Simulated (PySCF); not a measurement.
Isomers of C8H10O and their computed core-level spectra.

The calculation used delta-SCF UKS SCAN, pcX-2 on the ionised atom, pcseg-1 elsewhere, spin-free X2C in PySCF 2.14.0. Geometries: PBE0-D3(BJ)/def2-SVP; isolated species, one conformer each.

Line lists (1s up to Mg, 2p3/2 beyond; areas count atoms within a level, one atom standing for each set equivalent by bonding):
1. C 1s: 289.81 (area 1), 289.86 (area 2), 290.11 (area 2), 290.89 (area 1), 291.72 (area 1), 292.31 (area 1) eV; O 1s: 538.64 eV
2. C 1s: 290.01 (area 1), 290.48 (area 1), 290.61 (area 1), 290.72 (area 1), 290.79 (area 1), 291.48 (area 1), 291.98 (area 1), 292.00 (area 1) eV; O 1s: 538.10 eV
3. C 1s: 289.75 (area 1), 289.81 (area 1), 289.85 (area 1), 289.92 (area 1), 289.96 (area 1), 290.46 (area 1), 290.52 (area 1), 291.48 (area 1) eV; O 1s: 539.16 eV
4. C 1s: 290.13 (area 1), 290.14 (area 2), 290.20 (area 2), 290.20 (area 1), 292.00 (area 1), 292.01 (area 1) eV; O 1s: 538.28 eV
5. C 1s: 290.10 (area 1), 290.11 (area 2), 290.19 (area 2), 290.20 (area 1), 290.63 (area 1), 292.13 (area 1) eV; O 1s: 538.52 eV

Structures:
A. `C#C[C@@H]1CCC[C@@H]2O[C@H]12`
B. `Cc1ccc(O)c(C)c1`
C. `c1c(OCC)cccc1`
D. `COCc1ccccc1`
E. `C[C@@H](O)C1=CC=CC=C1`

Problem. Which list belongs to which compound?

Solution. 
- 1 = C: another candidate has the same counts of sites, so positions decide. C 1s: 289.81 aromatic CH carbon, 289.86 aromatic CH carbon (×2), 290.11 aromatic CH carbon (×2), 290.89 methyl carbon, 291.72 aromatic carbon bearing oxygen, 292.31 sp3 carbon bound to oxygen; O 1s: 538.64 aryl ether oxygen.
- 2 = A: another candidate has the same counts of sites, so positions decide. C 1s: 290.01 terminal alkyne carbon, 290.48 alkyne carbon, 290.61 ring CH2 carbon, 290.72 ring CH2 carbon, 290.79 ring CH2 carbon, 291.48 propargylic carbon, 291.98 sp3 carbon bound to oxygen, 292.00 sp3 carbon bound to oxygen; O 1s: 538.10 epoxide oxygen.
- 3 = B: another candidate has the same counts of sites, so positions decide. C 1s: 289.75 aromatic CH carbon, 289.81 aromatic CH carbon, 289.85 substituted aromatic carbon, 289.92 aromatic CH carbon, 289.96 substituted aromatic carbon, 290.46 benzylic-type carbon, 290.52 benzylic-type carbon, 291.48 aromatic carbon bearing oxygen; O 1s: 539.16 phenol-type oxygen.
- 4 = D: another candidate has the same counts of sites, so positions decide. C 1s: 290.13 aromatic CH carbon, 290.14 aromatic CH carbon (×2), 290.20 aromatic CH carbon (×2), 290.20 substituted aromatic carbon, 292.00 methoxy carbon, 292.01 sp3 carbon bound to oxygen; O 1s: 538.28 ether oxygen.
- 5 = E: another candidate has the same counts of sites, so positions decide. C 1s: 290.10 aromatic CH carbon, 290.11 aromatic CH carbon (×2), 290.19 aromatic CH carbon (×2), 290.20 substituted aromatic carbon, 290.63 methyl carbon, 292.13 carbinol carbon (C–OH); O 1s: 538.52 alcohol oxygen.

3 of these hole states are spin-contaminated (⟨S²⟩ up to 0.87, against 0.75; counted from 0.85) and less certain.

Timing: 5 timed runs behind this (inputs of 19 atoms) took 2.8 to 6.4 min of wall time each (median 3 min), on one thread (processor not recorded).
